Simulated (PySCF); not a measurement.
Two probes of the same atoms: core binding energy and nuclear shielding

Species: C3H2ClNS.
SMILES with atom numbers: `[Cl:1][c:2]1[cH:3][n:4][s:5][cH:6]1`

Binding energies: delta-SCF UKS SCAN, pcX-2 on the ionised atom, pcseg-1 elsewhere, spin-free X2C in PySCF 2.14.0. Shieldings: GIAO PBE0/pcSseg-1, non-relativistic, same geometry.

```tsv
atom	C 1s (eV)
C2	292.35
C3	291.84
C6	291.48
```

Problem. What are the absolute isotropic shieldings of these atoms?

Solution. 
| atom | environment | C 1s (eV) | isotropic shielding (ppm) |
| --- | --- | --- | --- |
| C6 | aromatic CH next to a ring sulfur | 291.48 | 33.4 |
| C3 | aromatic CH next to a ring nitrogen | 291.84 | 23.4 |
| C2 | aromatic C–Cl carbon | 292.35 | 51.1 |

Problem. Among the listed atoms, is the one with the highest binding energy also the least shielded?

Solution. No. The highest binding energy is at C2 (292.35 eV, shielding 51.1 ppm), the lowest shielding at C3 (23.4 ppm, 291.84 eV).

By binding energy: C6 < C3 < C2. By shielding: C3 < C6 < C2.

Isolated species at its PBE0-D3(BJ)/def2-SVP geometry, gas phase.

Of two timed runs behind this (inputs of 8 atoms), the shorter took 9.7 s of wall time and the longer 54 s, on one thread (processor not recorded). Among them: PBE0/pcSseg-1 NMR shielding, 9.7 s.
